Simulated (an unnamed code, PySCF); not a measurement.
System: PH3 (charge 0, triplet). 
Geometry from a B3LYP-D3(BJ)/def2-TZVP (unnamed code) optimisation:
```
P
H 1 1.4112
H 1 1.5432 2 91.88
H 1 1.5432 2 91.88 3 -180.00
```
Charge 0, spin multiplicity 3.

Total electronic energies in hartree. Correlated levels leave the core frozen; radicals and triplets are spin-unrestricted; no spin-orbit term is included. No relativistic terms. CBS marks a two-point X^-3 extrapolation of the correlation energy; Hartree-Fock from the larger set. The bracket is a focal-point correction in the basis named.

```json
[
 {"level": "HF/aug-cc-pV(D+d)Z", "program": "unnamed code", "energy (Eh)": "-342.37075"},
 {"level": "HF/def2-SVP", "program": "unnamed code", "energy (Eh)": "-342.25512"},
 {"level": "HF/cc-pVTZ", "program": "unnamed code", "energy (Eh)": "-342.37992"},
 {"level": "HF/def2-TZVPD", "program": "PySCF", "energy (Eh)": "-342.37684"},
 {"level": "HF/def2-TZVPP", "program": "unnamed code", "energy (Eh)": "-342.37681"},
 {"level": "HF/aug-cc-pV(Q+d)Z", "program": "unnamed code", "energy (Eh)": "-342.38716"},
 {"level": "PBE-D3(BJ)/def2-TZVPD", "program": "unnamed code + dftd3", "energy (Eh)": "-342.86601"},
 {"level": "BLYP-D4/def2-TZVPD", "program": "unnamed code + dftd4", "energy (Eh)": "-343.02480"},
 {"level": "TPSS-D4/def2-TZVPD", "program": "PySCF + dftd4", "energy (Eh)": "-343.06520"},
 {"level": "BHLYP-D4/def2-TZVPD", "program": "unnamed code + dftd4", "energy (Eh)": "-343.02501"},
 {"level": "CAM-B3LYP/def2-TZVPD", "program": "unnamed code", "energy (Eh)": "-343.03220"},
 {"level": "LC-wPBE-D4/def2-TZVPD", "program": "unnamed code + dftd4", "energy (Eh)": "-342.92983"},
 {"level": "B2PLYP-D3(BJ)/def2-TZVPD", "program": "unnamed code + dftd3", "energy (Eh)": "-342.89481"},
 {"level": "B2PLYP/def2-TZVPD", "program": "unnamed code", "energy (Eh)": "-342.89377"},
 {"level": "PBE-QIDH/def2-TZVPD", "program": "unnamed code", "energy (Eh)": "-342.80306"},
 {"level": "MP2/def2-TZVPP", "program": "unnamed code", "energy (Eh)": "-342.52450"},
 {"level": "MP2/CBS(aug-cc-pV(T+d)Z,aug-cc-pV(Q+d)Z)", "program": "unnamed code", "energy (Eh)": "-342.5538"},
 {"level": "CCSD/def2-QZVPPD", "program": "unnamed code", "energy (Eh)": "-342.57481"},
 {"level": "RI-MP2/CBS(def2-TZVPPD,def2-QZVPPD)+[CCSD(T)-MP2]/def2-SVPD", "program": "unnamed code", "energy (Eh)": "-342.5887"},
 {"level": "RI-MP2/CBS(cc-pV(T+d)Z,cc-pV(Q+d)Z)+[CCSD(T)-MP2]/cc-pV(Q+d)Z", "program": "unnamed code", "energy (Eh)": "-342.5884"},
 {"level": "RI-MP2/CBS(def2-TZVPP,def2-QZVPP)+[CCSD(T)-MP2]/def2-QZVPP", "program": "unnamed code", "energy (Eh)": "-342.5895"},
 {"level": "RI-MP2/CBS(def2-TZVPPD,def2-QZVPPD)+[CCSD(T)-MP2]/def2-QZVPPD", "program": "unnamed code", "energy (Eh)": "-342.5894"},
 {"level": "CCSD(T)/CBS(aug-cc-pV(T+d)Z,aug-cc-pV(Q+d)Z)", "program": "unnamed code", "energy (Eh)": "-342.5876"}
]
```

Totals of different functionals don't rank their quality; only differences between species are comparable.
